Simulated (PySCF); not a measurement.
PySCF input:

```python
from pyscf import gto, scf, dft

mol = gto.M(
    atom='''
    P    -0.00000000   -0.00000000   -0.99121818
    P     0.00000000    0.00000000    0.99121818
    ''',
    basis='def2-tzvpd',
    charge=-1,
    spin=1,
    symmetry='D2h',
    verbose=4,
)

mf = dft.UKS(mol, xc='pw6b95').density_fit(auxbasis='def2-universal-jkfit')
mf.grids.level = 3
mf.conv_tol = 1e-9
mf.max_cycle = 100
mf.max_memory = 1500
mf.kernel()
if not mf.converged:
    mf = mf.newton()
    mf.kernel(mf.make_rdm1())
mf.analyze()
```

Predict the final energy.

-683.31105 Eh (PW6B95/def2-TZVPD).
